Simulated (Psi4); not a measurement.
**SiH2F2 (SMILES F[SiH2]F) at CCSD/aug-cc-pVDZ**

What is the vertical ionisation energy of SiH2F2 at CCSD/aug-cc-pVDZ? 

Program for the calculation: Psi4 1.11.

### 1 The system as given

SiH2F2 has 5 atoms, charge 0, and is taken as a singlet. SMILES: `F[SiH2]F`. Geometry: relaxed at PBE0-D4/def2-TZVP.

Bond lengths: F1–Si2 1.586 Å, Si2–F3 1.586 Å, Si2–H4 1.474 Å, Si2–H5 1.474 Å. Angles: F1–Si2–F3 108.0°, F1–Si2–H4 108.5°, F1–Si2–H5 108.5°, F3–Si2–H4 108.5°, F3–Si2–H5 108.5°, H4–Si2–H5 114.6°.

### 2 The energy at CCSD/aug-cc-pVDZ

File input.json:

```json
{
 "schema_name": "qcschema_input",
 "schema_version": 1,
 "molecule": {
  "schema_name": "qcschema_molecule",
  "schema_version": 2,
  "symbols": ["F", "Si", "F", "H", "H"],
  "geometry": [-2.03903339, 1.0170506, 1.8532922, -0.00986437, -0.00102045, -0.10221529, 2.357679, -0.98377252, 1.44924986, -1.11582658, -2.15190673, -1.48589165, 0.80704534, 2.119668, -1.71445403],
  "molecular_charge": 0,
  "molecular_multiplicity": 1,
  "fix_symmetry": "c1",
  "fix_com": true,
  "fix_orientation": true
 },
 "driver": "energy",
 "model": {
  "method": "ccsd",
  "basis": "aug-cc-pVDZ"
 },
 "keywords": {
  "puream": true,
  "e_convergence": 1e-09,
  "d_convergence": 1e-08,
  "scf_type": "pk",
  "num_frozen_docc": 7
 }
}
```

Run with:

```bash
$ psi4 --qcschema input.json -n 1 --memory 2200MB
```

stdout:

```text
[...]
  Running in c1 symmetry.
[...]
  Nuclear repulsion =  118.741930786793503
[...]
  Multiplicity = 1
[...]
  Nalpha       = 17
  Nbeta        = 17
[...]
    Number of basis functions: 91
[...]
   @RHF iter   1:  -489.05308788244844   -7.52493e-01   4.51929e-03 DIIS/ADIIS
[...]
   @RHF iter   9:  -489.11743265746912   -1.78488e-11   5.86480e-09 DIIS
[...]
    Orbital Energies [Eh]
    ---------------------
    Doubly Occupied:
       1A    -68.889564     2A    -26.316224     3A    -26.316217
       4A     -6.225821     5A     -4.334350     6A     -4.332983
       7A     -4.331515     8A     -1.622513     9A     -1.603465
      10A     -0.813238    11A     -0.726050    12A     -0.706141
      13A     -0.702988    14A     -0.669334    15A     -0.652421
      16A     -0.596539    17A     -0.500181
[...]
  @RHF Final Energy:  -489.11743265746912
   => Energetics <=
    Nuclear Repulsion Energy =            118.7419307867935032
    One-Electron Energy =                -917.0396396999963144
    Two-Electron Energy =                 309.1802762557336450
    Total Energy =                       -489.1174326574691236
[...]
 Multipole Moments:
 ------------------------------------------------------------------------------------
     Multipole            Electronic (a.u.)      Nuclear  (a.u.)        Total (a.u.)
 ------------------------------------------------------------------------------------
 L = 1.  Multiply by 2.5417464519 to convert [e a0] to [Debye]
 Dipole X            :         -2.4880468            2.4209281           -0.0671187
 Dipole Y            :         -0.2599709            0.2529777           -0.0069932
 Dipole Z            :        -25.7870450           25.0915188           -0.6955262
 Magnitude           :                                                    0.6987922
[...]
      * MP2 total energy                      = -489.629895630577266
[...]
      * CCSD total energy                     = -489.647965205784828
[...]
```

The result, in JSON:

```text
{
 "driver": "energy",
 "model": {
  "method": "ccsd",
  "basis": "aug-cc-pVDZ"
 },
 "success": true,
 "return_result": -489.6479652057848,
 "properties": {
  "calcinfo_nbasis": 91,
  "calcinfo_nmo": 91,
  "calcinfo_nalpha": 17,
  "calcinfo_nbeta": 17,
  "calcinfo_natom": 5,
  "nuclear_repulsion_energy": 118.7419307867935,
  "return_energy": -489.6479652057848,
  "scf_one_electron_energy": -917.0396396999963,
  "scf_two_electron_energy": 309.18027625573365,
  "scf_dipole_moment": [-0.06711871591876184, -0.006993166476831902, -0.6955261711603029],
  "scf_total_energy": -489.1174326574691,
  "scf_iterations": 9,
  "mp2_same_spin_correlation_energy": -0.1311702083194381,
  "mp2_opposite_spin_correlation_energy": -0.38129276478829704,
  "mp2_singles_energy": -2.705992406153978e-26,
  "mp2_doubles_energy": -0.5124629731077351,
  "mp2_correlation_energy": -0.5124629731077351,
  "mp2_total_energy": -489.62989563057727,
  "ccsd_same_spin_correlation_energy": -0.11772234503175916,
  "ccsd_opposite_spin_correlation_energy": -0.41281020328355333,
  "ccsd_singles_energy": 0.0,
  "ccsd_doubles_energy": -0.5305325483153125,
  "ccsd_correlation_energy": -0.5305325483153132,
  "ccsd_total_energy": -489.6479652057848,
  "ccsd_iterations": 16
 }
}
```

Wall time 22 s (1 thread of Intel Xeon 6975P-C (Granite Rapids), shared host); peak memory 0.71 GiB.

### 3 The doublet cation, same level

File f2h2si.py:

```python
import psi4

psi4.set_memory(2200000000)
psi4.set_num_threads(1)
psi4.core.set_output_file('run.log', False)

geom = psi4.geometry("""
1 2
F     -1.079010     0.538200     0.980720
Si    -0.005220    -0.000540    -0.054090
F      1.247630    -0.520590     0.766910
H     -0.590470    -1.138740    -0.786300
H      0.427070     1.121680    -0.907250
symmetry c1
""")

options = {'basis': 'aug-cc-pVDZ', 'reference': 'uhf', 'puream': True, 'e_convergence': 1e-09, 'd_convergence': 1e-08, 'scf_type': 'pk', 'num_frozen_docc': 7, 'maxiter': 100}
psi4.set_options(options)

result, w = psi4.energy('ccsd', return_wfn=True)
print(f'ccsd energy: {result:.10f} Eh')
```

Run with:

```bash
$ python f2h2si.py
```

run.log:

```text
[...]
  Running in c1 symmetry.
[...]
  Nuclear repulsion =  118.741930693433218
[...]
  Multiplicity = 2
[...]
  Nalpha       = 17
  Nbeta        = 16
[...]
    Number of basis functions: 91
[...]
   @UHF iter   1:  -488.54388313901143   -2.43288e-01   4.87420e-03 DIIS/ADIIS
[...]
   @UHF iter  14:  -488.65192448645183   -4.14957e-12   5.05683e-09 DIIS
[...]
   @S^2 Observed:                8.018358116E-01
[...]
    Orbital Energies [Eh]
    ---------------------
    Alpha Occupied:
       1A    -69.213648     2A    -26.574842     3A    -26.574835
       4A     -6.546918     5A     -4.659346     6A     -4.653501
       7A     -4.651913     8A     -1.874311     9A     -1.854326
      10A     -1.111719    11A     -0.991327    12A     -0.977224
      13A     -0.970050    14A     -0.921389    15A     -0.909194
      16A     -0.898037    17A     -0.882203
    Alpha Virtual:
      18A     -0.134051    19A     -0.130042    20A     -0.117150
      21A     -0.084801    22A     -0.067904    23A     -0.056886
      24A     -0.034482    25A     -0.025575    26A      0.007887
[...]
  @UHF Final Energy:  -488.65192448645183
   => Energetics <=
    Nuclear Repulsion Energy =            118.7419306934332184
    One-Electron Energy =                -907.4436751326767308
    Two-Electron Energy =                 300.0498199527916654
    Total Energy =                       -488.6519244864518328
  UHF NO Occupations:
  HONO-2 :   15  A 1.9991865
  HONO-1 :   16  A 1.9749000
[...]
 Multipole Moments:
 ------------------------------------------------------------------------------------
     Multipole            Electronic (a.u.)      Nuclear  (a.u.)        Total (a.u.)
 ------------------------------------------------------------------------------------
 L = 1.  Multiply by 2.5417464519 to convert [e a0] to [Debye]
 Dipole X            :          0.0928126           -0.3127915           -0.2199789
 Dipole Y            :          0.0096788           -0.0326621           -0.0229833
 Dipole Z            :          0.9621752           -3.2418887           -2.2797135
 Magnitude           :                                                    2.2904176
[...]
      * MP2 total energy                      = -489.153495628345183
[...]
      * CCSD total energy                     = -489.169892181242858
```

Standard output:

```text
ccsd energy: -489.1698921812 Eh
```

Run time: 49 s. Hardware: 1 thread of Intel Xeon 6975P-C (Granite Rapids), shared host; peak memory 0.73 GiB.

### 4 Outcome

At CCSD/aug-cc-pVDZ, 7 core orbitals frozen:

| quantity | value |
| --- | --- |
| singlet SiH2F2: total energy | -489.64797 Eh |
| singlet SiH2F2: HOMO energy (Hartree–Fock orbitals) | -13.61 eV |
| singlet SiH2F2: LUMO energy (Hartree–Fock orbitals) | 1.20 eV |
| singlet SiH2F2: HOMO–LUMO gap (Hartree–Fock orbitals) | 14.81 eV |
| singlet SiH2F2: correlation energy (7 core orbitals frozen) | -530.5 mEh |
| singlet SiH2F2: T1 diagnostic | 0.013 |
| doublet cation: total energy | -489.16989 Eh |
| doublet cation: HOMO energy (Hartree–Fock orbitals) (highest over α and β) | -22.35 eV |
| doublet cation: LUMO energy (Hartree–Fock orbitals) (lowest over α and β) | -11.74 eV |
| doublet cation: correlation energy (7 core orbitals frozen) | -518.0 mEh |
| doublet cation: ⟨S²⟩ of the reference determinant | 0.802 |
| doublet cation: T1 diagnostic | 0.042 |
| vertical ionisation energy (to the doublet cation) | 13.009 eV |

The vertical ionisation energy comes to 13.01 eV (300 kcal/mol).
